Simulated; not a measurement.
Chalcopyrite CdSnP2 was calculated with RPBE (PAW).

Numerical settings: plane-wave cutoff 520 eV, 8×8×8 k mesh, Fermi–Dirac smearing 0.01 eV, scalar-relativistic PAW data made under PBE.

Shape and atoms are relaxed at each volume.

Pressure at four volumes; x = ln(V/27.023 Å³). One pressure is withheld.

| V (Å³/atom) | x | P (GPa) |
|---|---|---|
| 25.942 | -0.0408 | 2.32 |
| 27.023 | 0.0000 | 0.00 |
| 27.563 | 0.0198 | -0.97 |
| 28.103 | 0.0392 | ? |

**Question.** Pass a parabola P(x) through the three rows shown, estimate the bulk modulus and its pressure derivative near zero pressure, and predict the withheld pressure.

**Answer.** Slopes between the rows: (0.00 − (2.32))/(0.0000 − (-0.0408)) = -56.86 and (-0.97 − (0.00))/(0.0198 − (0.0000)) = -48.99 GPa. Their difference over the span 0.0606 is c = 7.87/0.0606 = 129.9 GPa, so P(x) = 2.32 + (-56.86)(x − (-0.0408)) + 129.9 (x − (-0.0408))(x − (0.0000)). At the middle row B = −dP/dx = −[-56.86 + 129.9 × 0.0408] = 51.6 GPa, and B′ = dB/dP = 2c/B = 5.0. At x = 0.0392 the parabola gives -1.82 GPa; the run gives -1.84 GPa. The Birch–Murnaghan fit to the energies at all volumes has B0 = 51.5 GPa and B′ = 4.8.

Note: the relaxation could not lower the start's symmetry, so the cell can be a saddle point above a distorted one; the bulk modulus comes from volumes at which shape and atoms were relaxed.

Spin–orbit coupling is not included.
